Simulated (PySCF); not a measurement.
Constitutional and geometric isomers with formula C3H9N. Isolated molecules, 0 K electronic values unless said otherwise. One relaxed conformer stands for each flexible species; it need not be the lowest. Strings in code marks are SMILES.

All values below come from B3LYP-D3(BJ)/def2-TZVP (PySCF). All candidates: neutral, multiplicity 1. B3LYP has the VWN-RPA correlation part, as in Gaussian. Excitations are Tamm–Dancoff values on a coarser integration grid. The basis has no diffuse functions, so Rydberg states are missing or too high.

The HOMO–LUMO gap is 7.22 eV, the T1 excitation (TDA) is 5.82 eV and the LUMO is 0.69 eV.

Q: Name which member has these values.
(A) `CCCN` (C–C–C–N torsion -63°, C–C–N–H torsion 62°)
(B) `CCNC` (C–C–N–C torsion 64°)
(C) `CN(C)C`

A: A, `CCCN` (C–C–C–N torsion -63°, C–C–N–H torsion 62°). The others give `CN(C)C`: 6.77 eV, 5.61 eV, 0.85 eV; `CCNC` (C–C–N–C torsion 64°): 6.87 eV, 5.57 eV, 0.85 eV
